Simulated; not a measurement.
# BH2Cl− (SMILES [BH2-]Cl) at 6 levels

Aim: a comparison of 6 runs (U-r2SCAN/STO-3G, U-r2SCAN0/STO-3G, UBHLYP/STO-3G, UBLYP/STO-3G, UHSE06/STO-3G, UCCSD/STO-3G) of BH2Cl−. 

The calculation is run with an electronic-structure code.

**1. The structure to begin with**

The species is BH2Cl− (4 atoms), meant as a doublet with charge -1. As SMILES, `[BH2-]Cl`. The H4–B1 distance was set to 3.029 Å, away from the relaxed value. At this shape a bond of the SMILES string is far longer than usual.

Bond lengths: B1–Cl2 1.923 Å, B1–H3 1.212 Å. Angles: Cl2–B1–H3 107.8°.

**2. The energy at U-r2SCAN/STO-3G (run 1)**

The input, job.yaml:

```yaml
crystal:
  periodic: [false, false, false]
  atoms:
    - {symbol: B, position_ang: [0.348349, -1.812586, 0.375006]}
    - {symbol: Cl, position_ang: [1.811249, -1.555906, 1.597026]}
    - {symbol: H, position_ang: [-0.542881, -2.370816, 0.976906]}
    - {symbol: H, position_ang: [-0.353460, 0.884500, -0.812110]}
basis:
  gaussian: {orbitals: STO-3G}
total_charge: -1
magnetization: {spin_polarized: true, initial_magnetization: 1}
hamiltonian: {xc: {name: r2SCAN}}
accuracy: high
```

Started as:

```sh
$ dft run job.yaml --threads 1 --pin off --max-ram 2610MiB --events-out events.jsonl --progress --plain --runs-dir runs
```

Output:

```text
Warning: RAYON_NUM_THREADS=1 ignored (pool sized by the plan → 1); use --threads N
Functional definition: r2SCAN
  name "r2SCAN"
  parameter k0 = 0.174
  parameter k1 = 0.065
  parameter a1 = 4.9479
  exchange = r2scan_x(k0 = k0, k1 = k1, a1 = a1)
  correlation = r2scan_c
259 factors; integrals over basis functions are off by at most 3.7e-8 eV
mean field evaluation 1: about -13072.6759 eV, gradient 8.1e0 eV
mean field evaluation 2: about -13053.5489 eV, gradient 1.9e1 eV
mean field evaluation 4: about -13068.6906 eV, gradient 2.3e1 eV
mean field evaluation 8: about -13077.4146 eV, gradient 1.1e-1 eV
mean field evaluation 16: about -13070.7752 eV, gradient 1.8e1 eV
mean field evaluation 32: about -13077.4421 eV, gradient 9.6e-9 eV
mean field -13077.44207389 eV, -480.5871320067 hartree, gradient 1.6e-8 eV, S^2 1.389555; 2 other end points of the search recorded, 0 dependent functions left out
reference -13077.44207475 eV, -480.5871320383 hartree; 13, 12 occupied and 3, 4 virtual orbitals, 259 factors
Total energy: -13077.44207475 eV, -480.5871320383 hartree
```

It took 5.7 s on 1 thread of Arm Neoverse V1, shared host; peak memory 0.19 GiB.

**3. A single-point energy at U-r2SCAN0/STO-3G (run 2)**

The input, in.yaml:

```yaml
crystal:
  periodic: [false, false, false]
  atoms:
    - {symbol: B, position_ang: [0.348349, -1.812586, 0.375006]}
    - {symbol: Cl, position_ang: [1.811249, -1.555906, 1.597026]}
    - {symbol: H, position_ang: [-0.542881, -2.370816, 0.976906]}
    - {symbol: H, position_ang: [-0.353460, 0.884500, -0.812110]}
basis:
  gaussian:
    orbitals: STO-3G
accuracy: high
magnetization:
  spin_polarized: true
  initial_magnetization: 1
total_charge: -1
hamiltonian:
  xc: {name: r2SCAN0}
```

Started as:

```sh
$ dft run in.yaml --threads 1 --pin off --max-ram 2610MiB --events-out events.jsonl --progress --plain --runs-dir runs
```

Output:

```text
Warning: RAYON_NUM_THREADS=1 ignored (pool sized by the plan → 1); use --threads N
Functional definition: r2SCAN0
  name "r2SCAN0"
  parameter a = 0.25
[... 3 set-up lines as earlier in the session ...]
  exchange = (1 - a)*r2scan_x(k0 = k0, k1 = k1, a1 = a1) + a*exact_x
[... 1 set-up line as earlier in the session ...]
259 factors; integrals over basis functions are off by at most 3.7e-8 eV
mean field evaluation 1: about -13072.8633 eV, gradient 8.6e0 eV
mean field evaluation 2: about -13054.1674 eV, gradient 2.0e1 eV
mean field evaluation 4: about -13076.7621 eV, gradient 3.2e0 eV
mean field evaluation 8: about -13077.5765 eV, gradient 1.0e0 eV
mean field evaluation 16: about -13077.6044 eV, gradient 1.2e-4 eV
mean field evaluation 32: about -13077.6044 eV, gradient 1.5e-2 eV
mean field evaluation 64: about -13077.1792 eV, gradient 5.7e-1 eV
mean field -13077.60440801 eV, -480.5930976758 hartree, gradient 7.5e-8 eV, S^2 1.487814; 4 other end points of the search recorded, 0 dependent functions left out
reference -13077.60440868 eV, -480.5930977003 hartree; 13, 12 occupied and 3, 4 virtual orbitals, 259 factors
Total energy: -13077.60440868 eV, -480.5930977003 hartree
```

Run time: 8.4 s. Hardware: 1 thread of Arm Neoverse V1, shared host; peak memory 0.19 GiB.

**4. The energy at UBHLYP/STO-3G (run 3)**

The input, molecule.yaml:

```yaml
basis:
  gaussian: {orbitals: STO-3G}
crystal:
  periodic: [false, false, false]
  atoms:
    - {symbol: B, position_ang: [0.348349, -1.812586, 0.375006]}
    - {symbol: Cl, position_ang: [1.811249, -1.555906, 1.597026]}
    - {symbol: H, position_ang: [-0.542881, -2.370816, 0.976906]}
    - {symbol: H, position_ang: [-0.353460, 0.884500, -0.812110]}
total_charge: -1
magnetization: {spin_polarized: true, initial_magnetization: 1}
hamiltonian: {xc: {name: BHLYP}}
accuracy: high
```

Started as:

```sh
$ dft run molecule.yaml --threads 1 --pin off --max-ram 2610MiB --events-out events.jsonl --progress --plain --runs-dir runs
```

Output:

```text
Warning: RAYON_NUM_THREADS=1 ignored (pool sized by the plan → 1); use --threads N
Functional definition: BHLYP
  name "BHLYP"
  parameter a = 0.5
  exchange = (1 - a)*b88_x + a*exact_x
  correlation = lyp_c
259 factors; integrals over basis functions are off by at most 3.7e-8 eV
mean field evaluation 1: about -13073.1007 eV, gradient 9.3e0 eV
mean field evaluation 2: about -13055.4447 eV, gradient 2.1e1 eV
mean field evaluation 4: about -13075.9176 eV, gradient 5.9e0 eV
mean field evaluation 8: about -13076.4716 eV, gradient 3.9e0 eV
mean field evaluation 16: about -13077.8594 eV, gradient 9.0e-2 eV
mean field evaluation 32: about -13077.6494 eV, gradient 7.0e-8 eV
mean field -13077.85976208 eV, -480.6024817648 hartree, gradient 2.1e-8 eV, S^2 1.187950; 2 other end points of the search recorded, 0 dependent functions left out
reference -13077.85978099 eV, -480.6024824595 hartree; 13, 12 occupied and 3, 4 virtual orbitals, 259 factors
Total energy: -13077.85978099 eV, -480.6024824595 hartree
```

Run time: 3.3 s. Hardware: 1 thread of Arm Neoverse V1, shared host; peak memory 0.11 GiB.

Runs 4 to 5 aren't shown in full; the table further down has their settings and results.

**5. The energy at UCCSD/STO-3G (run 6)**

The input, molecule.yaml:

```yaml
basis:
  gaussian:
    orbitals: STO-3G
crystal:
  periodic: [false, false, false]
  atoms:
    - {symbol: B, position_ang: [0.348349, -1.812586, 0.375006]}
    - {symbol: Cl, position_ang: [1.811249, -1.555906, 1.597026]}
    - {symbol: H, position_ang: [-0.542881, -2.370816, 0.976906]}
    - {symbol: H, position_ang: [-0.353460, 0.884500, -0.812110]}
correlation:
  method: ccsd
  frozen_orbitals: {B: 1, Cl: 5, H: 0}
total_charge: -1
scf:
  omitted_lower_state_checks: [cluster_reference, increment]
accuracy: high
magnetization:
  spin_polarized: true
  initial_magnetization: 1
```

Started as:

```sh
$ dft run molecule.yaml --threads 1 --pin off --max-ram 2610MiB --events-out events.jsonl --progress --plain --runs-dir runs
```

Output:

```text
Warning: RAYON_NUM_THREADS=1 ignored (pool sized by the plan → 1); use --threads N
[... 15 lines left out ...]
6 core orbitals not correlated: weight in the atoms' cores, before any rotation towards them, 1.000 or more for the frozen orbitals, at most 0.000 for the correlated occupied ones
[... 53 lines left out ...]
Total energy: -13056.70029845 eV, -479.8248858187 hartree
Checks for a lower state left out: cluster_reference, increment
```

Run time: 0.3 s. Hardware: 1 thread of Arm Neoverse V1, shared host.

**6. The series**

```
run             level  frozen core orbitals  energy (Eh)   ⟨S²⟩  wall time
  1   U-r2SCAN/STO-3G                     –  -480.587132  1.390      5.7 s
  2  U-r2SCAN0/STO-3G                     –  -480.593098  1.488      8.4 s
  3     UBHLYP/STO-3G                     –  -480.602482  1.188      3.3 s
  4      UBLYP/STO-3G                     –  -480.539943  0.999      1.3 s
  5     UHSE06/STO-3G                     –  -480.418622  1.149      4.2 s
  6      UCCSD/STO-3G                     6  -479.824886  1.727      0.3 s
```

**7. Results**

| quantity | value |
| --- | --- |
| run 6: total energy | -479.82489 Eh |
| run 6: correlation energy (6 core orbitals frozen) | -31.1 mEh |
| run 6: ⟨S²⟩ of the reference determinant | 1.727 |
| run 6: T1 diagnostic | 0.025 |

**Reading.** Totals of different functionals can't be ranked against each other. In runs 1, 2, 3, 4, 5, 6 the basis is minimal, so the values are rough. Spin contamination of the reference: run 6 ⟨S²⟩ = 1.73, run 2 ⟨S²⟩ = 1.49, run 1 ⟨S²⟩ = 1.39, run 3 ⟨S²⟩ = 1.19, run 5 ⟨S²⟩ = 1.15, run 4 ⟨S²⟩ = 1.00. Where it is this large, the reference is a mixture of spin states, and values that rest on it are in doubt. All runs together took 23 s, the longest 8.4 s.
